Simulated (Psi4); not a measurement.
# NO+ (SMILES N#[O+]): TPSSh/aug-cc-pVTZ, part 2 of 2

Psi4 1.11.

## Step 3: The distorted shape: energy and gradient at TPSSh/aug-cc-pVTZ

Contents of calc.inp:

```
memory 1.6 GB

molecule {
  1 1
  N
  O 1 R2

  R2 = 1.2227
  units angstrom
  symmetry c1
}

set globals {
  basis                aug-cc-pVTZ
  puream               true
  e_convergence        1e-09
  d_convergence        1e-08
  scf_type             pk
  dft_radial_points    99
  dft_spherical_points 590
}

energy_value, wavefunction = gradient('tpssh', return_wfn=True)
oeprop(wavefunction, 'WIBERG_LOWDIN_INDICES', 'QUADRUPOLE', 'LOWDIN_CHARGES', title='TPSSH')
```

The run is started by

```
$ psi4 -i calc.inp -o calc.out -n 1
```

calc.out:

```text
Psi4 1.11 release

gradient() will perform analytic gradient computation.

   => Loading Basis Set <=

    Name: AUG-CC-PVTZ
    Role: ORBITAL
    Keyword: BASIS

         ---------------------------------------------------------
                                   SCF
                              RKS Reference
                        1 Threads,   1525 MiB Core
         ---------------------------------------------------------

  ==> Geometry <==

    Molecular point group: c1
    Full point group: C_inf_v

    Geometry (in Angstrom), charge = 1, multiplicity = 1:

       Center              X                  Y                   Z               Mass
    ------------   -----------------  -----------------  -----------------  -----------------
         N            0.000000000000     0.000000000000    -0.651943113603    14.003074004430
         O            0.000000000000     0.000000000000     0.570756886397    15.994914619570

  Running in c1 symmetry.

  Rotational constants: A = ************  B =      1.51023  C =      1.51023 [cm^-1]
  Rotational constants: A = ************  B =  45275.59859  C =  45275.59859 [MHz]
  Nuclear repulsion =   24.236463398642353

  Charge       = 1
  Multiplicity = 1
  Electrons    = 14
  Nalpha       = 7
  Nbeta        = 7

  ==> Algorithm <==

  SCF Algorithm Type is PK.
  DIIS enabled.
  MOM disabled.
  Fractional occupation disabled.
  Guess Type is SAD.
  Energy threshold   = 1.00e-09
  Density threshold  = 1.00e-08
  Integral threshold = 1.00e-12

  ==> Primary Basis <==

  Basis Set: AUG-CC-PVTZ
    Blend: AUG-CC-PVTZ
    Number of shells: 28
    Number of basis functions: 92
    Number of Cartesian functions: 110
    Spherical Harmonics?: true
    Max angular momentum: 3

  ==> DFT Potential <==

   => LibXC <=

    Version 7.1.2

   => Composite Functional: TPSSH <=

    TPSSh Hyb-GGA Exchange-Correlation Functional

    Deriv               =              1
    GGA                 =           TRUE
    Meta                =           TRUE

    Exchange Hybrid     =           TRUE
    MP2 Hybrid          =          FALSE

   => Exchange Functionals <=

    0.9000   Tao, Perdew, Staroverov & Scuseria

   => Exact (HF) Exchange <=

    0.1000               HF

   => Correlation Functionals <=

    1.0000   Tao, Perdew, Staroverov & Scuseria

   => LibXC Density Thresholds  <==

    XC_HYB_MGGA_XC_TPSSH:  1.00E-15

   => Molecular Quadrature <=

    Radial Scheme          =       TREUTLER
    Pruning Scheme         =           NONE
    Nuclear Scheme         =       TREUTLER

    Blocking Scheme        =         OCTREE
    BS radius alpha        =              1
    Pruning alpha          =              1
    Radial Points          =             99
    Spherical Points       =            590
    Total Points           =         115284
    Total Blocks           =            934
    Max Points             =            255
    Max Functions          =             92
    Weights Tolerance      =       1.00E-15

  ==> Integral Setup <==

  Using in-core PK algorithm.
   Calculation information:
      Number of atoms:                   2
      Number of AO shells:              28
      Number of primitives:             60
      Number of atomic orbitals:       110
      Number of basis functions:        92

      Integral cutoff                 1.00e-12
      Number of threads:                 1

  Performing in-core PK
  Using 18305562 doubles for integral storage.
  We computed 82621 shell quartets total.
  Whereas there are 82621 unique shell quartets.

  ==> DiskJK: Disk-Based J/K Matrices <==

    J tasked:                  Yes
    K tasked:                  Yes
    wK tasked:                  No
    Memory [MiB]:              546
    Schwarz Cutoff:          1E-12

  Cached 50.0% of DFT collocation blocks in 0.358 [GiB].

  Minimum eigenvalue in the overlap matrix is 3.3925598783E-04.
  Reciprocal condition number of the overlap matrix is 6.9845287889E-05.
    Using symmetric orthogonalization.

  ==> Pre-Iterations <==

  SCF Guess: Superposition of Atomic Densities via on-the-fly atomic UHF (no occupation information).

   -------------------------
    Irrep   Nso     Nmo
   -------------------------
     A         92      92
   -------------------------
    Total      92      92
   -------------------------

  ==> Iterations <==

                        Total Energy        Delta E     RMS |[F,P]|

   @RKS iter SAD:  -129.43430479965738   -1.29434e+02   0.00000e+00
   @RKS iter   1:  -129.52501325153759   -9.07085e-02   1.97288e-03 DIIS/ADIIS
   @RKS iter   2:  -129.42316380544850    1.01849e-01   6.37639e-03 DIIS/ADIIS
   @RKS iter   3:  -129.53524787032160   -1.12084e-01   1.32975e-03 DIIS/ADIIS
   @RKS iter   4:  -129.54020228240762   -4.95441e-03   6.06963e-05 DIIS
   @RKS iter   5:  -129.54020736428660   -5.08188e-06   2.67629e-05 DIIS
   @RKS iter   6:  -129.54020963102334   -2.26674e-06   1.29074e-06 DIIS
   @RKS iter   7:  -129.54020963563033   -4.60699e-09   3.20832e-07 DIIS
   @RKS iter   8:  -129.54020963593993   -3.09598e-10   4.42973e-09 DIIS
  Energy and wave function converged.

  ==> Post-Iterations <==

   Electrons on quadrature grid:
      Ntotal   =   13.9999999920 ; deviation = -8.012e-09

    Orbital Energies [Eh]
    ---------------------

    Doubly Occupied:

       1A    -19.684736     2A    -14.916674     3A     -1.610692
       4A     -1.095305     5A     -0.887241     6A     -0.887241
       7A     -0.877407

    Virtual:

       8A     -0.566813     9A     -0.566813    10A     -0.189055
      11A     -0.163434    12A     -0.121712    13A     -0.121712
      14A     -0.080743    15A     -0.059378    16A     -0.035253
      17A     -0.035253    18A      0.047171    19A      0.047171
      20A      0.059339    21A      0.195029    22A      0.195029
      23A      0.208689    24A      0.268060    25A      0.268060
      26A      0.306100    27A      0.328365    28A      0.328365
      29A      0.357372    30A      0.383224    31A      0.383224
      32A      0.585828    33A      0.667574    34A      0.667574
      35A      0.863066    36A      0.876486    37A      0.876486
      38A      0.944794    39A      0.944794    40A      1.019336
      41A      1.019336    42A      1.121479    43A      1.127884
      44A      1.127884    45A      1.363397    46A      1.363397
      47A      1.403244    48A      1.544221    49A      1.544221
      50A      1.566305    51A      1.566305    52A      1.780828
      53A      1.872357    54A      1.872357    55A      1.976168
      56A      2.021303    57A      2.021303    58A      2.034728
      59A      2.034728    60A      2.620731    61A      2.924426
      62A      2.924426    63A      3.156788    64A      3.590870
      65A      3.590870    66A      4.048140    67A      4.048142
      68A      4.058034    69A      4.058034    70A      4.175866
      71A      4.213686    72A      4.213686    73A      4.221198
      74A      4.221198    75A      4.462627    76A      4.546612
      77A      4.758391    78A      4.758391    79A      5.614692
      80A      5.614692    81A      5.868477    82A      5.868477
      83A      6.044267    84A      6.044270    85A      6.305839
      86A      6.305839    87A      6.452949    88A      6.505068
      89A      6.505068    90A      6.659019    91A     11.167221
      92A     12.749229

    Final Occupation by Irrep:
              A
    DOCC [     7 ]
    NA   [     7 ]
    NB   [     7 ]

  @RKS Final Energy:  -129.54020963593993

   => Energetics <=

    Nuclear Repulsion Energy =             24.2364633986423534
    One-Electron Energy =                -218.4387536021897631
    Two-Electron Energy =                  78.0779187772081826
    DFT Exchange-Correlation Energy =     -13.4158382096006950
    Empirical Dispersion Energy =           0.0000000000000000
    VV10 Nonlocal Energy =                  0.0000000000000000
    Total Energy =                       -129.5402096359399309

Computation Completed

Properties will be evaluated at   0.000000,   0.000000,   0.000000 [a0]

Properties computed using the SCF density matrix

 Multipole Moments:

 ------------------------------------------------------------------------------------
     Multipole            Electronic (a.u.)      Nuclear  (a.u.)        Total (a.u.)
 ------------------------------------------------------------------------------------

 L = 1.  Multiply by 2.5417464519 to convert [e a0] to [Debye]
 Dipole X            :          0.0000000            0.0000000            0.0000000
 Dipole Y            :         -0.0000000            0.0000000           -0.0000000
 Dipole Z            :         -0.2814867            0.0046361           -0.2768507
 Magnitude           :                                                    0.2768507

 ------------------------------------------------------------------------------------

	total time  =         10 seconds =       0.17 minutes

         ------------------------------------------------------------
                                   SCF GRAD
         ------------------------------------------------------------

  ==> Geometry <==

    Molecular point group: c1
    Full point group: C_inf_v

    Geometry (in Angstrom), charge = 1, multiplicity = 1:

       Center              X                  Y                   Z               Mass
    ------------   -----------------  -----------------  -----------------  -----------------
         N            0.000000000000     0.000000000000    -0.651943113603    14.003074004430
         O            0.000000000000     0.000000000000     0.570756886397    15.994914619570

  Nuclear repulsion =   24.236463398642353

  ==> Basis Set <==

  Basis Set: AUG-CC-PVTZ
    Blend: AUG-CC-PVTZ
    Number of shells: 28
    Number of basis functions: 92
    Number of Cartesian functions: 110
    Spherical Harmonics?: true
    Max angular momentum: 3

  ==> DirectJKGrad: Integral-Direct SCF Gradients <==

    Gradient:                    1
    J tasked:                  Yes
    K tasked:                  Yes
    wK tasked:                  No
    Integrals threads:           1
    Schwarz Cutoff:          1E-12

  ==> DFT Potential <==

   => LibXC <=

    Version 7.1.2

   => Composite Functional: TPSSH <=

    TPSSh Hyb-GGA Exchange-Correlation Functional

    Deriv               =              1
    GGA                 =           TRUE
    Meta                =           TRUE

    Exchange Hybrid     =           TRUE
    MP2 Hybrid          =          FALSE

   => Exchange Functionals <=

    0.9000   Tao, Perdew, Staroverov & Scuseria

   => Exact (HF) Exchange <=

    0.1000               HF

   => Correlation Functionals <=

    1.0000   Tao, Perdew, Staroverov & Scuseria

   => LibXC Density Thresholds  <==

    XC_HYB_MGGA_XC_TPSSH:  1.00E-15

   => Molecular Quadrature <=

    Radial Scheme          =       TREUTLER
    Pruning Scheme         =           NONE
    Nuclear Scheme         =       TREUTLER

    Blocking Scheme        =         OCTREE
    BS radius alpha        =              1
    Pruning alpha          =              1
    Radial Points          =             99
    Spherical Points       =            590
    Total Points           =         115284
    Total Blocks           =            934
    Max Points             =            255
    Max Functions          =             92
    Weights Tolerance      =       1.00E-15

  -Total Gradient:
     Atom            X                  Y                   Z
    ------   -----------------  -----------------  -----------------
       1       -0.000000000000    -0.000000000000    -0.281270844996
       2       -0.000000000000     0.000000000000     0.281272273002

	total time  =          5 seconds =       0.08 minutes

Properties will be evaluated at   0.000000,   0.000000,   0.000000 [a0]

Properties computed using the TPSSH density matrix

 Multipole Moments:

 ------------------------------------------------------------------------------------
     Multipole            Electronic (a.u.)      Nuclear  (a.u.)        Total (a.u.)
 ------------------------------------------------------------------------------------

 L = 1.  Multiply by 2.5417464519 to convert [e a0] to [Debye]
 Dipole X            :          0.0000000            0.0000000            0.0000000
 Dipole Y            :         -0.0000000            0.0000000           -0.0000000
 Dipole Z            :         -0.2814867            0.0046361           -0.2768507
 Magnitude           :                                                    0.2768507

 L = 2.  Multiply by 1.3450342976 to convert [e a0^2] to [Debye ang]
 Quadrupole XX       :         -6.0116399            0.0000000           -6.0116399
 Quadrupole XY       :          0.0000000            0.0000000            0.0000000
 Quadrupole XZ       :         -0.0000000            0.0000000           -0.0000000
 Quadrupole YY       :         -6.0116399            0.0000000           -6.0116399
 Quadrupole YZ       :          0.0000000            0.0000000            0.0000000
 Quadrupole ZZ       :        -24.8272676           19.9312418           -4.8960258
 Traceless XX        :          6.2718759           -6.6437473           -0.3718714
 Traceless YY        :          6.2718759           -6.6437473           -0.3718714
 Traceless ZZ        :        -12.5437518           13.2874945            0.7437427

 ------------------------------------------------------------------------------------
  Lowdin Charges: (a.u.)
   Center  Symbol    Alpha    Beta     Spin     Total
       1     N     3.25274  3.25274  0.00000  0.49452
       2     O     3.74726  3.74726  0.00000  0.50548

  Total alpha =  7.00000, Total beta =  7.00000, Total charge =  1.00000

  Wiberg Bond Indices using Orthogonal Lowdin Orbitals:

  Irrep: 1 Size: 2 x 2

                 1                   2

    1     0.00000000000000     4.10546999427560
    2     4.10546999427560     0.00000000000000

  Atomic Valences:

 #  #
 Irrep: 1
      1:    4.105469994275600
      2:    4.105469994275600

    Psi4 run time: 0:00:15.25
```

Run time: 17 s. Hardware: 1 thread of Intel Xeon Platinum 8375C at 2.90GHz (Ice Lake), shared host; peak memory 0.74 GiB.

## Step 4: Results

What follows sums up all 2 parts.

Level: TPSSh/aug-cc-pVTZ.

| quantity | value |
| --- | --- |
| first shape: total energy | -129.59312 Eh |
| first shape: HOMO energy | -24.24 eV |
| first shape: LUMO energy | -13.79 eV |
| first shape: HOMO–LUMO gap | 10.45 eV |
| distorted shape: total energy | -129.54021 Eh |
| distorted shape: HOMO energy | -23.88 eV |
| distorted shape: LUMO energy | -15.42 eV |
| distorted shape: HOMO–LUMO gap | 8.45 eV |
| distorted shape: largest force on an atom | 14.464 eV/Å |
| energy change with the N1–O2 bond stretched from 1.063 to 1.223 Å | 1.440 eV |

In words: With the N1–O2 bond stretched from 1.063 to 1.223 Å the energy rises by 1.44 eV (139 kJ/mol). The first shape isn't relaxed at this level, so the change isn't measured from a minimum.
